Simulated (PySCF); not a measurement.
# C2H7O2P: excited-state relaxation, vibronic structure

Wanted: excited-state relaxation, vibronic structure for C2H7O2P (`CP(C)(=O)O`).

Computed with PySCF 2.14.0 and routines of our own; the level stands in each step. Atoms count from 0.

## 1. The system as given

12 atoms, charge 0, multiplicity 1; geometry from: GFN2-xTB.

## 2. Optimising the geometry at HF/6-31G*

The job: settings as JSON, then the geometry in Å.

```
{"job": {"xc": "HF", "basis": "6-31G*", "grid": 1, "kind": "geom"}, "charge": 0, "multiplicity": 1}
C      1.027748    -0.027912    -1.184321
P      0.264041     0.248901     0.454277
C     -1.179779    -0.870988     0.543036
O      1.178083     0.202472     1.602136
O     -0.407486     1.713660     0.306524
H      0.303477     0.141292    -1.973759
H      1.859212     0.664569    -1.290246
H      1.404196    -1.045395    -1.231452
H     -1.675270    -0.707979     1.496896
H     -1.867578    -0.670217    -0.271210
H     -0.833987    -1.899090     0.495736
H     -0.071458     2.250001     1.026355
```

On the command line:

```
> OMP_NUM_THREADS=1 python excited_run.py task.json out
```

This one command runs all jobs of the session in turn.

Output:

```text
step   0  E = -570.31434461  max force = 0.013087
step   1  E = -570.31499196  max force = 0.004933
step   2  E = -570.31527409  max force = 0.001353
step   3  E = -570.31534865  max force = 0.000734
step   4  E = -570.31536759  max force = 0.000548
step   5  E = -570.31540302  max force = 0.000633
step   6  E = -570.31543210  max force = 0.000786
step   7  E = -570.31545085  max force = 0.000537
step   8  E = -570.31545451  max force = 0.000159
optimisation converged
```

Run time: 11 s. Hardware: 1 thread of Intel Xeon Platinum 8488C, shared host; peak memory 0.44 GiB.

The steps of the relaxation:

```tsv
step	energy from step 0 (eV)	largest force component (eV/Å)
0	0.0000	0.6730
1	-0.0176	0.2537
2	-0.0253	0.0696
3	-0.0273	0.0377
4	-0.0278	0.0282
5	-0.0288	0.0326
6	-0.0296	0.0404
7	-0.0301	0.0276
8	-0.0302	0.0082
```

Close pairs (by a distance rule), those that changed most:

```tsv
bond	before (Å)	after (Å)	change (Å)
P1–C2	1.829	1.806	-0.023
C0–P1	1.829	1.806	-0.023
O4–H11	0.959	0.952	-0.007
P1–O4	1.618	1.612	-0.006
C2–H8	1.087	1.084	-0.003
C0–H6	1.087	1.084	-0.003
P1–O3	1.468	1.465	-0.003
C0–H7	1.086	1.084	-0.002
```

The final coordinates are the input of the step that follows.

```tsv
at the end point	value
point group (found at 0.08 Å tolerance)	Cs
rotational constants (GHz, main isotopes)	4.116, 3.975, 3.736
dipole moment (D)	2.97
```

## 3. Excited-state relaxation: TDDFT HF/6-31G*

The job: settings as JSON, then the geometry in Å.

```
{"job": {"kind": "xopt", "state": "S1", "method": "TDDFT", "freq": false, "xc": "HF", "basis": "6-31G*", "grid": 1}, "charge": 0, "multiplicity": 1}
C      0.546247    -0.279027    -1.420574
P      0.412895     0.294182     0.286723
C     -0.900801    -0.680633     1.051823
O      1.674339     0.326857     1.031164
O     -0.258856     1.751279     0.129817
H     -0.404858    -0.205270    -1.935622
H      1.274699     0.330732    -1.942500
H      0.883984    -1.309121    -1.440536
H     -1.064099    -0.322757     2.061704
H     -1.828000    -0.598158     0.496114
H     -0.606451    -1.723106     1.101222
H      0.274098     2.419392     0.548334
```

Method: TDDFT HF/6-31G* excited-state geometry optimisation, gas phase.

Output:

```text
final grid: 44440 points
cycle   1  E = -570.1636562677  dE =  1.054e+00  |g| = 8.123e-01  |ddm| = 3.059e+00
cycle   2  E = -570.2553739539  dE = -9.172e-02  |g| = 5.532e-01  |ddm| = 1.144e+00
cycle   3  E = -570.3139726214  dE = -5.860e-02  |g| = 6.845e-02  |ddm| = 4.660e-01
cycle   4  E = -570.3153234068  dE = -1.351e-03  |g| = 2.362e-02  |ddm| = 9.250e-02
cycle   5  E = -570.3154472637  dE = -1.239e-04  |g| = 4.994e-03  |ddm| = 2.311e-02
cycle   6  E = -570.3154541995  dE = -6.936e-06  |g| = 7.626e-04  |ddm| = 6.078e-03
cycle   7  E = -570.3154544999  dE = -3.005e-07  |g| = 1.652e-04  |ddm| = 1.656e-03
cycle   8  E = -570.3154545127  dE = -1.281e-08  |g| = 5.391e-05  |ddm| = 2.887e-04
cycle   9  E = -570.3154545142  dE = -1.467e-09  |g| = 1.298e-05  |ddm| = 1.113e-04
cycle  10  E = -570.3154545143  dE = -1.025e-10  |g| = 3.212e-06  |ddm| = 2.885e-05
converged SCF energy = -570.3154545143

vertical S1 at the ground-state geometry: 10.0526 eV
step    E(state)/Eh    max force   excitation/eV  root
  0    -569.94632014   0.132109    10.0035      1
  1    -569.99544980   0.087926     8.0777      1
  2    -570.04003209   0.062998     5.6346      1
  3    -570.05746375   0.047196     3.7279      1
  4    -570.07115250   0.038700     1.8439      1
  5    -570.08373642   0.082325     0.5394      1
optimisation not converged (near crossing with ground state)
```

Run time: 18 s. Hardware: 1 thread of Intel Xeon Platinum 8488C, shared host; peak memory 0.46 GiB.

Diagnosis: The excited state lay within 0.8 eV of the ground state, the driver's bar for a possible crossing, so it stopped. Cure: use a multireference or spin-flip method there. Numbers from the part that failed are no properties of the molecule.

## 4. Excited-state relaxation: UKS HF/6-31G*

Settings changed since step 3:

```diff
@@ -1,2 +1,2 @@
-{"job": {"kind": "xopt", "state": "S1", "method": "TDDFT", "freq": false, "xc": "HF", "basis": "6-31G*", "grid": 1}, "charge": 0, "multiplicity": 1}
+{"job": {"kind": "xopt", "state": "T1", "method": "UKS", "freq": false, "xc": "HF", "basis": "6-31G*", "grid": 1}, "charge": 0, "multiplicity": 1}
 C      0.546247    -0.279027    -1.420574
```

With the program's defaults for keys left out, this is: UKS HF/6-31G* excited-state geometry optimisation, gas phase.

Output:

```text
final grid: 44440 points
cycle   1  E = -570.1636562677  dE =  1.054e+00  |g| = 8.123e-01  |ddm| = 3.059e+00
cycle   2  E = -570.2553739539  dE = -9.172e-02  |g| = 5.532e-01  |ddm| = 1.144e+00
cycle   3  E = -570.3139726214  dE = -5.860e-02  |g| = 6.845e-02  |ddm| = 4.660e-01
cycle   4  E = -570.3153234068  dE = -1.351e-03  |g| = 2.362e-02  |ddm| = 9.250e-02
cycle   5  E = -570.3154472637  dE = -1.239e-04  |g| = 4.994e-03  |ddm| = 2.311e-02
cycle   6  E = -570.3154541995  dE = -6.936e-06  |g| = 7.626e-04  |ddm| = 6.078e-03
cycle   7  E = -570.3154544999  dE = -3.005e-07  |g| = 1.652e-04  |ddm| = 1.656e-03
cycle   8  E = -570.3154545127  dE = -1.281e-08  |g| = 5.391e-05  |ddm| = 2.887e-04
cycle   9  E = -570.3154545142  dE = -1.467e-09  |g| = 1.298e-05  |ddm| = 1.113e-04
cycle  10  E = -570.3154545143  dE = -1.025e-10  |g| = 3.212e-06  |ddm| = 2.885e-05
converged SCF energy = -570.3154545143

vertical T1 at the ground-state geometry: 8.0554 eV
step    E(state)/Eh    max force   <S^2>
  0    -570.01805566   0.188819    2.0123
  1    -570.10085983   0.090157    2.0152
  2    -570.14007302   0.045869    2.0174
  3    -570.14946122   0.029778    2.0217
  4    -570.15842031   0.027062    2.0290
  5    -570.15178024   0.039664    2.0492
  6    -570.16498449   0.032637    2.0396
  7    -570.16910746   0.029869    2.0350
  8    -570.17171471   0.009301    2.0315
  9    -570.17216828   0.011098    2.0306
 10    -570.17301688   0.011952    2.0274
 11    -570.17337427   0.008036    2.0258
 12    -570.17366539   0.002313    2.0248
 13    -570.17378136   0.002555    2.0248
 14    -570.17384416   0.001966    2.0250
 15    -570.17387175   0.001296    2.0251
 16    -570.17388974   0.000714    2.0252
 17    -570.17390130   0.000932    2.0252
 18    -570.17391029   0.000931    2.0253
 19    -570.17391434   0.000438    2.0253
optimisation converged
vertical emission -0.3470 eV, adiabatic 3.8515 eV, Stokes shift 8.4024 eV, reorganisation 4.2039 (excited) and 4.1985 eV (ground)
```

It took 43 s on 1 thread of Intel Xeon Platinum 8488C, shared host; peak memory 0.41 GiB.

From this job:

```tsv
quantity	value
vertical gap at the ground-state geometry, T1	8.06 eV
adiabatic energy, T1	3.85 eV
vertical gap at the relaxed geometry, T1	-0.35 eV
difference of the two gaps, T1	8.40 eV
geometry moved (RMSD), T1	0.504 Å
```

Bonds of the start that changed most:

```tsv
bond	start (Å)	end (Å)
P1–O3	1.465	1.809
P1–C2	1.806	1.879
C0–P1	1.806	1.830
P1–O4	1.612	1.629
C2–H9	1.084	1.086
C0–H6	1.084	1.083
```

Mulliken spin populations:

```tsv
atom	value (e)
C0	-0.02
P1	0.61
C2	0.19
O3	1.22
O4	0.00
H5	0.01
H6	0.00
H7	0.00
H8	-0.02
H9	0.03
H10	-0.02
H11	0.00
```

## 5. Excited-state relaxation: TDA HF/6-31G*

Settings changed since step 4:

```diff
@@ -1,2 +1,2 @@
-{"job": {"kind": "xopt", "state": "T1", "method": "UKS", "freq": false, "xc": "HF", "basis": "6-31G*", "grid": 1}, "charge": 0, "multiplicity": 1}
+{"job": {"kind": "xopt", "state": "T1", "method": "TDA", "xc": "HF", "basis": "6-31G*", "grid": 1}, "charge": 0, "multiplicity": 1}
 C      0.546247    -0.279027    -1.420574
```

Level: TDA HF/6-31G* excited-state geometry optimisation, gas phase.

Output:

```text
final grid: 44440 points
cycle   1  E = -570.1636562677  dE =  1.054e+00  |g| = 8.123e-01  |ddm| = 3.059e+00
cycle   2  E = -570.2553739539  dE = -9.172e-02  |g| = 5.532e-01  |ddm| = 1.144e+00
cycle   3  E = -570.3139726214  dE = -5.860e-02  |g| = 6.845e-02  |ddm| = 4.660e-01
cycle   4  E = -570.3153234068  dE = -1.351e-03  |g| = 2.362e-02  |ddm| = 9.250e-02
cycle   5  E = -570.3154472637  dE = -1.239e-04  |g| = 4.994e-03  |ddm| = 2.311e-02
cycle   6  E = -570.3154541995  dE = -6.936e-06  |g| = 7.626e-04  |ddm| = 6.078e-03
cycle   7  E = -570.3154544999  dE = -3.005e-07  |g| = 1.652e-04  |ddm| = 1.656e-03
cycle   8  E = -570.3154545127  dE = -1.281e-08  |g| = 5.391e-05  |ddm| = 2.887e-04
cycle   9  E = -570.3154545142  dE = -1.467e-09  |g| = 1.298e-05  |ddm| = 1.113e-04
cycle  10  E = -570.3154545143  dE = -1.025e-10  |g| = 3.212e-06  |ddm| = 2.885e-05
converged SCF energy = -570.3154545143

vertical T1 at the ground-state geometry: 9.3573 eV
step    E(state)/Eh    max force   excitation/eV  root
  0    -569.97312190   0.156474     9.2742      1
  1    -570.02466997   0.117059     7.2181      1
  2    -570.06938848   0.089125     4.9695      1
  3    -570.11292040   0.054400     0.9332      1
  4    -570.12550977   0.045286     0.1319      1
optimisation not converged (near crossing with ground state)
```

Wall time 11 s (1 thread of Intel Xeon Platinum 8488C, shared host); peak memory 0.48 GiB.

Why it failed: The excited state lay within 0.8 eV of the ground state, the driver's bar for a possible crossing, so it stopped. Cure: use a multireference or spin-flip method there. Numbers from the part that failed are no properties of the molecule.

## 6. Vibronic structure: TDDFT HF/6-31G*

Settings changed since step 5:

```diff
@@ -1,2 +1,2 @@
-{"job": {"kind": "xopt", "state": "T1", "method": "TDA", "xc": "HF", "basis": "6-31G*", "grid": 1}, "charge": 0, "multiplicity": 1}
+{"job": {"kind": "vib", "tda": false, "freq": false, "xc": "HF", "basis": "6-31G*", "grid": 1}, "charge": 0, "multiplicity": 1}
 C      0.546247    -0.279027    -1.420574
```

Level: TDDFT HF/6-31G* vertical-gradient vibronic structure (displaced harmonic oscillators, Condon), gas phase.

Output:

```text
final grid: 44440 points
cycle   1  E = -570.1636562677  dE =  1.054e+00  |g| = 8.123e-01  |ddm| = 3.059e+00
cycle   2  E = -570.2553739539  dE = -9.172e-02  |g| = 5.532e-01  |ddm| = 1.144e+00
cycle   3  E = -570.3139726214  dE = -5.860e-02  |g| = 6.845e-02  |ddm| = 4.660e-01
cycle   4  E = -570.3153234068  dE = -1.351e-03  |g| = 2.362e-02  |ddm| = 9.250e-02
cycle   5  E = -570.3154472637  dE = -1.239e-04  |g| = 4.994e-03  |ddm| = 2.311e-02
cycle   6  E = -570.3154541995  dE = -6.936e-06  |g| = 7.626e-04  |ddm| = 6.078e-03
cycle   7  E = -570.3154544999  dE = -3.005e-07  |g| = 1.652e-04  |ddm| = 1.656e-03
cycle   8  E = -570.3154545127  dE = -1.281e-08  |g| = 5.391e-05  |ddm| = 2.887e-04
cycle   9  E = -570.3154545142  dE = -1.467e-09  |g| = 1.298e-05  |ddm| = 1.113e-04
cycle  10  E = -570.3154545143  dE = -1.025e-10  |g| = 3.212e-06  |ddm| = 2.885e-05
converged SCF energy = -570.3154545143

Singlet excitations (eV, f): 10.053 (0.0502)  10.351 (0.0030)  10.666 (0.0747)  11.046 (0.0906)  11.095 (0.0284)  11.660 (0.1688)

State S1  10.0526 eV  f = 0.05019  H->L+1 0.48, H->L+2 0.22, H->L+5 0.14
  relaxed dipole 1.124 D, largest gradient of the excitation energy 0.1291 Eh/bohr
  mode    cm-1        S   lambda/meV  Raman
    8    381.8   10.2882     487.0   0.383
   17   1259.6    2.4680     385.4   1.000
    6    277.5    9.0167     310.2   0.177
   14    857.6    2.0324     216.1   0.382
    2    160.5    5.4523     108.5   0.036
    9    681.7    1.0579      89.4   0.126
    4    224.1    1.5741      43.7   0.020
   19   1318.1    0.1916      31.3   0.085
   29   3052.6    0.0581      22.0   0.138
   16    913.5    0.1229      13.9   0.026
   15    884.0    0.0478       5.2   0.010
    5    273.3    0.0885       3.0   0.002
  reorganisation energy 1.7217 eV, total S 32.467, 0-0 8.3310 eV

State S4  11.0458 eV  f = 0.09059  H-2->L 0.36, H-2->L+1 0.20, H->L 0.10
  relaxed dipole 5.385 D, largest gradient of the excitation energy 0.1354 Eh/bohr
  mode    cm-1        S   lambda/meV  Raman
   30   3587.0    1.9575     870.6   1.000
    8    381.8    4.4765     211.9   0.026
   14    857.6    1.8896     200.9   0.055
    9    681.7    1.5542     131.4   0.029
   16    913.5    0.9585     108.6   0.032
    3    184.9    2.7410      62.8   0.004
   15    884.0    0.5510      60.4   0.017
    6    277.5    1.5788      54.3   0.005
    4    224.1    1.2976      36.1   0.003
   11    783.3    0.2793      27.1   0.007
    5    273.3    0.4490      15.2   0.001
   19   1318.1    0.0504       8.2   0.003
  reorganisation energy 1.7947 eV, total S 17.971, 0-0 9.2511 eV

State S6  11.6598 eV  f = 0.16879  H->L 0.45, H->L+2 0.27
  relaxed dipole 1.736 D, largest gradient of the excitation energy 0.0527 Eh/bohr
  mode    cm-1        S   lambda/meV  Raman
    4    224.1    7.1569     198.9   0.192
    6    277.5    4.8890     168.2   0.201
   19   1318.1    0.4882      79.8   0.453
    9    681.7    0.9156      77.4   0.227
   24   3021.6    0.2051      76.8   1.000
   17   1259.6    0.4917      76.8   0.417
   16    913.5    0.5532      62.7   0.247
   30   3587.0    0.1016      45.2   0.698
   14    857.6    0.3048      32.4   0.120
    2    160.5    1.0962      21.8   0.015
   11    783.3    0.1744      16.9   0.057
   15    884.0    0.1466      16.1   0.061
  reorganisation energy 0.9082 eV, total S 17.209, 0-0 10.7516 eV

State T1  9.3574 eV  f = 0.00000  H->L+1 0.32, H->L+2 0.26, H->L+5 0.14
  relaxed dipole 1.042 D, largest gradient of the excitation energy 0.1525 Eh/bohr
  mode    cm-1        S   lambda/meV  Raman
   17   1259.6    3.0230     472.1   1.000
    6    277.5    8.1989     282.1   0.132
    8    381.8    2.7471     130.0   0.083
   14    857.6    1.2225     130.0   0.187
    9    681.7    1.1040      93.3   0.107
    4    224.1    2.7730      77.1   0.029
   16    913.5    0.5902      66.8   0.103
   19   1318.1    0.2430      39.7   0.088
    2    160.5    1.3352      26.6   0.007
   29   3052.6    0.0640      24.2   0.124
    5    273.3    0.1084       3.7   0.002
   11    783.3    0.0105       1.0   0.001
  reorganisation energy 1.3486 eV, total S 21.433, 0-0 8.0088 eV
```

Wall time 8.2 s (1 thread of Intel Xeon Platinum 8488C, shared host); peak memory 0.48 GiB.

The fields below are evaluated on a grid from the run's orbitals.

Frontier orbitals at HF/6-31G*, with the share of their density that lies nearest to each atom:

```tsv
orbital	energy (eV)	lies on
HOMO	-11.40	O3 55 %; C0, C2 about 12 % each; P1 8 %
LUMO	5.58	H11 28 %; H7, H10 about 10 % each; O4 10 %
```

ELF in a plane through or near 5 of the atoms.

Ten even steps from ' ' (0.00) to '@' (1.00):
```
                                                        
                                                        
                                                        
                                                        
                        ..==--..                        
                          ::--..                        
                          ....                          
            ..        ..::----::..        ..            
        ::%%@@@@**....::  ++==  ::....**@@@@%%::        
      ..##@@@@@@@@****%%--%%##--%%****@@@@@@@@##..      
      ..**@@@@@@@@++++@@%%::::@@@@++++@@@@@@@@**..      
        ..--==++****##**++::::++****##**++==--..        
            ..**@@@@@@%%==    ==%%@@@@@@**..            
            ..**@@@@@@%%==    ==%%@@@@@@**..            
              --**%%%%++..    ..++##%%**--              
                  ....            ....                  
                                                        
                                                        
                                                        
                                                        
```
The map spans 9.9 Å across and 10.1 Å up, centred on the molecule. Atoms in the plane (x, y in Å): P1 (0.0, 0.5), H6 (-2.3, 0.0), H7 (-1.5, -1.4), H8 (2.3, 0.0), H10 (1.5, -1.4).

On the surface of density 0.002 e/bohr³ the electrostatic potential runs from -2.46 V near O3 to 2.66 V near H11.

## 7. What came out

| quantity | value |
| --- | --- |
| point group | Cs |
| rotational constants (main isotopes) | 4.12, 3.98, 3.74 GHz |
| vertical gap at the ground-state geometry, T1 (step 4, UKS HF/6-31G*) | 8.06 eV |
| adiabatic energy, T1 (step 4, UKS HF/6-31G*) | 3.85 eV |
| vertical gap at the relaxed geometry, T1 (step 4, UKS HF/6-31G*) | -0.35 eV |
| difference of the two gaps, T1 (step 4, UKS HF/6-31G*) | 8.40 eV |
| S1: vertical, reorganisation, 0-0, total S (step 6, TDDFT HF/6-31G*, modes from GFN2-xTB) | 10.05, 1.72, 8.33 eV; 32.5 |
| S4: vertical, reorganisation, 0-0, total S (step 6, TDDFT HF/6-31G*, modes from GFN2-xTB) | 11.05, 1.79, 9.25 eV; 18.0 |
| S6: vertical, reorganisation, 0-0, total S (step 6, TDDFT HF/6-31G*, modes from GFN2-xTB) | 11.66, 0.91, 10.75 eV; 17.2 |
| surface potential, least and greatest | -2.46 V and 2.66 V |
| runs | 2 failed, 0 ended on unsound input |

Over 8 steps the energy fell by 0.030 eV; of the close pairs, P1–C2 changed most, 1.829 to 1.806 Å. Where no frequencies were run, the relaxed excited state may be a saddle. In step 4 the gap at the relaxed geometry is under 0.8 eV (below zero), where a single closed-shell reference fails, so that gap and differences built on it are unreliable. In step 4 (excited-state relaxation), among the bonds P1–O3 changes most, from 1.465 to 1.809 Å. Some states lie very close; unless symmetry makes them partners, their order is unsure. In step 6 the harmonic model is doubtful. Where the total S runs above about 15, the geometry moves far on excitation and the harmonic model is stretched, so its 0-0 value is in doubt. The vibronic model keeps the ground-state modes (from xTB) and shifts them along the gradient alone, so it can miss much of the relaxation that a full optimisation finds.
